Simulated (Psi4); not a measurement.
# [NO3]− (nitrate) at FNO-CCSD/6-31G, part 2 of 2

Psi4 1.11. Earlier steps stand in the parts before.

### 3 The distorted shape

input.in reads:

```
memory 1600 mb

molecule {
  -1 1
  O      0.596475     0.285019     1.393704
  N      0.294755    -0.238711     0.316474
  O      0.768665    -1.337051     0.009934
  O     -0.757710     0.584820    -0.780120
  symmetry c1
  no_reorient
  no_com
}

set globals {
  reference rhf
  scf_type direct
  freeze_core true
}

energy("fno-ccsd/6-31G")
```

Launch:

```bash
$ psi4 input.in input.out -n 1
```

input.out:

```text
Psi4 1.11 release

   => Loading Basis Set <=

    Name: 6-31G
    Role: ORBITAL
    Keyword: BASIS

         ---------------------------------------------------------
                                   SCF
                              RHF Reference
                        1 Threads,   1525 MiB Core
         ---------------------------------------------------------

  ==> Geometry <==

    Molecular point group: c1
    Full point group: C1

    Geometry (in Angstrom), charge = -1, multiplicity = 1:

       Center              X                  Y                   Z               Mass
    ------------   -----------------  -----------------  -----------------  -----------------
         O            0.596475000000     0.285019000000     1.393704000000    15.994914619570
         N            0.294755000000    -0.238711000000     0.316474000000    14.003074004430
         O            0.768665000000    -1.337051000000     0.009934000000    15.994914619570
         O           -0.757710000000     0.584820000000    -0.780120000000    15.994914619570

  Running in c1 symmetry.

  Rotational constants: A =      0.46066  B =      0.25042  C =      0.16224 [cm^-1]
  Rotational constants: A =  13810.22371  B =   7507.45576  C =   4863.69743 [MHz]
  Nuclear repulsion =  107.233171922494336

  Charge       = -1
  Multiplicity = 1
  Electrons    = 32
  Nalpha       = 16
  Nbeta        = 16

  ==> Algorithm <==

  SCF Algorithm Type is DIRECT.
  DIIS enabled.
  MOM disabled.
  Fractional occupation disabled.
  Guess Type is SAD.
  Energy threshold   = 1.00e-08
  Density threshold  = 1.00e-08
  Integral threshold = 1.00e-12

  ==> Primary Basis <==

  Basis Set: 6-31G
    Blend: 6-31G
    Number of shells: 20
    Number of basis functions: 36
    Number of Cartesian functions: 36
    Spherical Harmonics?: false
    Max angular momentum: 1

   => Loading Basis Set <=

    Name: (6-31G AUX)
    Role: JKFIT
    Keyword: DF_BASIS_SCF

  Starting with a DF guess...

  ==> Integral Setup <==

  DFHelper Memory: AOs need 0.004 GiB; user supplied 1.118 GiB.
  SCF_SUBTYPE=INCORE selected. In-core MEM_DF algorithm will be used.
  Using in-core AOs.

  ==> MemDFJK: Density-Fitted J/K Matrices <==

    J tasked:                   Yes
    K tasked:                   Yes
    wK tasked:                   No
    Memory [MiB]:              1144
    Algorithm:                 Core
    Schwarz Cutoff:           1E-12
    Mask sparsity (%):       0.4630
    Fitting Condition:        1E-10

   => Auxiliary Basis Set <=

  Basis Set: (6-31G AUX)
    Blend: CC-PVDZ-JKFIT
    Number of shells: 96
    Number of basis functions: 324
    Number of Cartesian functions: 324
    Spherical Harmonics?: false
    Max angular momentum: 3

  Minimum eigenvalue in the overlap matrix is 1.2583891775E-02.
  Reciprocal condition number of the overlap matrix is 3.5579172475E-03.
    Using symmetric orthogonalization.

  ==> Pre-Iterations <==

  SCF Guess: Superposition of Atomic Densities via on-the-fly atomic UHF (no occupation information).

   -------------------------
    Irrep   Nso     Nmo
   -------------------------
     A         36      36
   -------------------------
    Total      36      36
   -------------------------

  ==> Iterations <==

                           Total Energy        Delta E     RMS |[F,P]|

   @DF-RHF iter SAD:  -277.33140413292892   -2.77331e+02   0.00000e+00
   @DF-RHF iter   1:  -278.28340127839687   -9.51997e-01   2.49909e-02 DIIS/ADIIS
   @DF-RHF iter   2:  -278.11317446053636    1.70227e-01   3.15799e-02 DIIS/ADIIS
   @DF-RHF iter   3:  -278.67950939235595   -5.66335e-01   4.14042e-03 DIIS/ADIIS
   @DF-RHF iter   4:  -278.69718642029477   -1.76770e-02   2.52306e-03 DIIS/ADIIS
   @DF-RHF iter   5:  -278.70630972286580   -9.12330e-03   1.02354e-03 DIIS/ADIIS
   @DF-RHF iter   6:  -278.70970141637184   -3.39169e-03   3.34827e-04 DIIS/ADIIS
   @DF-RHF iter   7:  -278.70997168523775   -2.70269e-04   8.31427e-05 DIIS
   @DF-RHF iter   8:  -278.70998026028508   -8.57505e-06   1.93778e-05 DIIS
   @DF-RHF iter   9:  -278.70998110930776   -8.49023e-07   6.27398e-06 DIIS
   @DF-RHF iter  10:  -278.70998119371154   -8.44038e-08   1.96278e-06 DIIS
   @DF-RHF iter  11:  -278.70998120579804   -1.20865e-08   7.32553e-07 DIIS
   @DF-RHF iter  12:  -278.70998120698232   -1.18428e-09   4.98868e-07 DIIS
   @DF-RHF iter  13:  -278.70998120777648   -7.94159e-10   2.53678e-07 DIIS
   @DF-RHF iter  14:  -278.70998120817507   -3.98586e-10   1.08275e-07 DIIS
   @DF-RHF iter  15:  -278.70998120824294   -6.78710e-11   5.91904e-08 DIIS
   @DF-RHF iter  16:  -278.70998120826937   -2.64322e-11   3.01176e-08 DIIS
   @DF-RHF iter  17:  -278.70998120827647   -7.10543e-12   8.85720e-09 DIIS

  DF guess converged.

  ==> DirectJK: Integral-Direct J/K Matrices <==

    J tasked:                  Yes
    K tasked:                  Yes
    wK tasked:                  No
    Integrals threads:           1
    Screening Type:           CSAM
    Screening Cutoff:        1E-12
    Incremental Fock:           No

   @RHF iter  18:  -278.71037810902391   -2.78710e+02   6.66699e-06 DIIS
   @RHF iter  19:  -278.71037813132136   -2.22975e-08   3.66492e-06 DIIS
   @RHF iter  20:  -278.71037813871834   -7.39698e-09   1.10793e-06 DIIS
   @RHF iter  21:  -278.71037813953143   -8.13088e-10   2.16798e-07 DIIS
   @RHF iter  22:  -278.71037813958355   -5.21254e-11   7.16250e-08 DIIS
   @RHF iter  23:  -278.71037813959612   -1.25624e-11   3.61799e-08 DIIS
   @RHF iter  24:  -278.71037813959782   -1.70530e-12   1.20767e-08 DIIS
   @RHF iter  25:  -278.71037813959822   -3.97904e-13   4.77966e-09 DIIS
  Energy and wave function converged.

  ==> Post-Iterations <==

    Orbital Energies [Eh]
    ---------------------

    Doubly Occupied:

       1A    -20.383427     2A    -20.383266     3A    -20.370555
       4A    -15.608902     5A     -1.383832     6A     -1.166329
       7A     -0.984866     8A     -0.649631     9A     -0.497587
      10A     -0.480294    11A     -0.469905    12A     -0.278230
      13A     -0.251611    14A     -0.245385    15A     -0.228927
      16A     -0.217077

    Virtual:

      17A      0.325211    18A      0.388953    19A      0.717151
      20A      0.774940    21A      1.124102    22A      1.165984
      23A      1.196276    24A      1.292379    25A      1.377058
      26A      1.397639    27A      1.413786    28A      1.434292
      29A      1.443742    30A      1.519748    31A      1.533440
      32A      1.557250    33A      1.627432    34A      1.924379
      35A      2.027827    36A      2.218712

    Final Occupation by Irrep:
              A
    DOCC [    16 ]
    NA   [    16 ]
    NB   [    16 ]

  @RHF Final Energy:  -278.71037813959822

   => Energetics <=

    Nuclear Repulsion Energy =            107.2331719224943356
    One-Electron Energy =                -604.6874517507512792
    Two-Electron Energy =                 218.7439016886587524
    Total Energy =                       -278.7103781395982196

Computation Completed

Properties will be evaluated at   0.000000,   0.000000,   0.000000 [a0]

Properties computed using the SCF density matrix

 Multipole Moments:

 ------------------------------------------------------------------------------------
     Multipole            Electronic (a.u.)      Nuclear  (a.u.)        Total (a.u.)
 ------------------------------------------------------------------------------------

 L = 1.  Multiply by 2.5417464519 to convert [e a0] to [Debye]
 Dipole X            :        -13.3715882           13.0820543           -0.2895339
 Dipole Y            :         10.4363419          -10.2209107            0.2154313
 Dipole Z            :        -13.9025367           13.6125703           -0.2899664
 Magnitude           :                                                    0.4629482

 ------------------------------------------------------------------------------------

	total time  =          1 seconds =       0.02 minutes
 MINTS: Wrapper to libmints.

   Calculation information:
      Number of threads:                 1
      Number of atoms:                   4
      Number of AO shells:              20
      Number of SO shells:              20
      Number of primitives:             56
      Number of atomic orbitals:        36
      Number of basis functions:        36

      Number of irreps:                  1
      Integral cutoff                 1.00e-12
      Number of functions per irrep: [  36 ]

 OEINTS: Overlap, kinetic, potential, dipole, and quadrupole integrals
         stored in file 35.

      Computing two-electron integrals...done
      Computed 213473 non-zero two-electron integrals.
        Stored in file 33.

        *******************************************************
        *                                                     *
        *               Frozen Natural Orbitals               *
        *                                                     *
        *******************************************************

        ==> Transform (OV|OV) integrals <==

	Presorting SO-basis two-electron integrals.
	Sorting File: SO Ints (nn|nn) nbuckets = 1
	Constructing frozen core operators
	Starting first half-transformation.
	Sorting half-transformed integrals.
	First half integral transformation complete.
	Starting second half-transformation.
	Two-electron integral transformation complete.

        ==> Build MP2 amplitudes, OPDM, and NOs <==

        OS MP2 correlation energy:            -0.365957636022
        SS MP2 correlation energy:            -0.136295708589
        MP2 correlation energy:               -0.502253344612
      * MP2 total energy:                   -279.212631484210

        Cutoff for significant NO occupancy: 1.000e-06

        No. virtuals per irrep (original):  [  20 ]
        No. virtuals per irrep (truncated): [  20 ]

        Retaining 20 of 20 virtual orbitals.

	total time  =          0 seconds =       0.00 minutes

        ==> Transform all two-electron integrals <==

	Presorting SO-basis two-electron integrals.
	Sorting File: SO Ints (nn|nn) nbuckets = 1
	Constructing frozen core operators
	Starting first half-transformation.
	Sorting half-transformed integrals.
	First half integral transformation complete.
	Starting second half-transformation.
	Two-electron integral transformation complete.

	total time  =          1 seconds =       0.02 minutes

        **********************************************************
        *                                                        *
        *                   CCSD Integral Sort                   *
        *                                                        *
        **********************************************************

        CC integral sort will use                      2.20 mb

        Number of (ab|cd) temporary files:                2
        Number of (ab|ci) temporary files:                3
        Starting temporary file number:                 270

        Initial sort........done.

        Sort (IJ|KL)........done.
        Sort (IJ|KA) 1/2....done.
        Sort (IJ|KA) 2/2....done.
        Sort (IA|JB)........done.
        Sort (IJ|AB)........done.
        Sort (IA|BC) 1/3....done.
        Sort (IA|BC) 2/3....done.
        Sort (IA|BC) 3/3....done.
        Sort (AB|CD) 1/2....done.
        Sort (AB|CD) 2/2....done.

	total time  =          0 seconds =       0.00 minutes

        *****************************************************
        *                                                   *
        *                       CCSD                        *
        *                                                   *
        *****************************************************

  ==> Input parameters <==

        Freeze core orbitals?                 yes
        Use frozen natural orbitals?          yes
        r_convergence:                  1.000e-07
        e_convergence:                  1.000e-06
        Number of DIIS vectors:                 8
        Number of frozen core orbitals:         4
        Number of active occupied orbitals:    12
        Number of active virtual orbitals:     20
        Number of frozen virtual orbitals:      0

  ==> Memory <==

        available memory =                           1525.88 mb
        minimum memory requirements for CCSD =          1.33 mb

  ==> Define tiling <==

        v(ab,cd) diagrams will be evaluated in   1 blocks.
        v(ab,ci) diagrams will be evaluated in   1 blocks over ov2.
        v(ab,ci) diagrams will be evaluated in   1 blocks over ov.

  Allocate cpu memory (     2.06 mb).....done.
  Initialize cpu memory..................done.

  ==> MP4(SDQ) <==

        1st-order doubles amplitudes...............done.
        MP2 energy.................................done.
        MP3 energy.................................done.
        2nd-order singles and doubles amplitudes...done.
        MP4(SD)....................................done.
        MP4(Q).....................................done.

  Begin singles and doubles coupled cluster iterations

   Iter  DIIS          Energy       d(Energy)          |d(T)|     time
      0   0 1   -0.4983824824   -0.4983824824    0.0455133558        0
      1   1 1   -0.4968181137    0.0015643687    0.0310791201        0
      2   2 1   -0.5013993823   -0.0045812686    0.0188174395        0
      3   3 1   -0.5057196864   -0.0043203041    0.0141911396        0
      4   4 1   -0.5054211656    0.0002985208    0.0060865086        0
      5   5 1   -0.5054813986   -0.0000602330    0.0042010138        0
      6   6 1   -0.5057913487   -0.0003099500    0.0011478438        0
      7   7 1   -0.5057919490   -0.0000006003    0.0004587832        0
      8   8 1   -0.5057842096    0.0000077394    0.0001911001        0
      9   8 2   -0.5057932471   -0.0000090375    0.0000698751        0
     10   8 3   -0.5057902938    0.0000029533    0.0000299964        0
     11   8 4   -0.5057912525   -0.0000009587    0.0000168305        0
     12   8 5   -0.5057909318    0.0000003207    0.0000107108        0
     13   8 6   -0.5057902052    0.0000007266    0.0000065380        0
     14   8 7   -0.5057902535   -0.0000000482    0.0000030566        0
     15   8 8   -0.5057901349    0.0000001185    0.0000015885        0
     16   8 1   -0.5057902360   -0.0000001010    0.0000006737        0
     17   8 2   -0.5057902867   -0.0000000508    0.0000003971        0
     18   8 3   -0.5057902989   -0.0000000122    0.0000002193        0
     19   8 4   -0.5057903029   -0.0000000040    0.0000001066        0
     20   8 5   -0.5057903000    0.0000000029    0.0000000565        0

  CCSD iterations converged!

        T1 diagnostic:                         0.038080006921
        D1 diagnostic:                         0.131288882433

        OS MP2 FNO correction:                -0.000000000000
        SS MP2 FNO correction:                -0.000000000000
        MP2 FNO correction:                   -0.000000000000

        OS MP2 correlation energy:            -0.365957636022
        SS MP2 correlation energy:            -0.136295708589
        MP2 correlation energy:               -0.502253344612
      * MP2 total energy:                   -279.212631484210

        OS MP2.5 correlation energy:          -0.365086596861
        SS MP2.5 correlation energy:          -0.122947391919
        MP2.5 correlation energy:             -0.488033988780
      * MP2.5 total energy:                 -279.198412128378

        OS MP3 correlation energy:            -0.364215557699
        SS MP3 correlation energy:            -0.109599075248
        MP3 correlation energy:               -0.473814632947
      * MP3 total energy:                   -279.184192772545

        OS MP4(SDQ) correlation energy:       -0.388756776244
        SS MP4(SDQ) correlation energy:       -0.108257279091
        MP4(SDQ) correlation energy:          -0.503052594585
      * MP4(SDQ) total energy:              -279.213430734184

        OS CCSD correlation energy:           -0.393657868234
        SS CCSD correlation energy:           -0.112132431758
        CCSD correlation energy:              -0.505790299992
      * CCSD total energy:                  -279.216168439590

  Total time for CCSD iterations:        0.34 s (user)
                                         0.30 s (system)
                                            0 s (total)

  Time per iteration:                    0.02 s (user)
                                         0.01 s (system)
                                         0.00 s (total)

	total time  =          0 seconds =       0.00 minutes

    Psi4 run time: 0:00:02.74
```

It took 4.2 s on 1 thread of Intel Xeon Platinum 8259CL at 2.50GHz (Skylake/Cascade Lake), shared host; peak memory 0.19 GiB.

### 4 What came out

This closing draws on all 2 parts.

At FNO-CCSD/6-31G, 4 core orbitals frozen:

| quantity | value |
| --- | --- |
| first shape: total energy | -279.25112 Eh |
| first shape: HOMO energy (Hartree–Fock orbitals) | -5.97 eV |
| first shape: LUMO energy (Hartree–Fock orbitals) | 9.68 eV |
| first shape: HOMO–LUMO gap (to an unbound level, set by the basis) | 15.65 eV |
| first shape: correlation energy (4 core orbitals frozen) | -485.8 mEh |
| first shape: T1 diagnostic | 0.017 |
| distorted shape: total energy | -279.21617 Eh |
| distorted shape: HOMO energy (Hartree–Fock orbitals) | -5.91 eV |
| distorted shape: LUMO energy (Hartree–Fock orbitals) | 8.85 eV |
| distorted shape: HOMO–LUMO gap (to an unbound level, set by the basis) | 14.76 eV |
| distorted shape: correlation energy (4 core orbitals frozen) | -505.8 mEh |
| distorted shape: T1 diagnostic | 0.038 |
| energy change with the N2–O4 bond stretched from 1.235 to 1.729 Å | 0.951 eV |

In words: With the N2–O4 bond stretched from 1.235 to 1.729 Å the energy rises by 0.95 eV (21.9 kcal/mol). The first shape isn't relaxed at this level, so the change isn't measured from a minimum. The T1 diagnostic (distorted shape) of 0.038 is above the customary mark for such species, so a single reference may not serve.
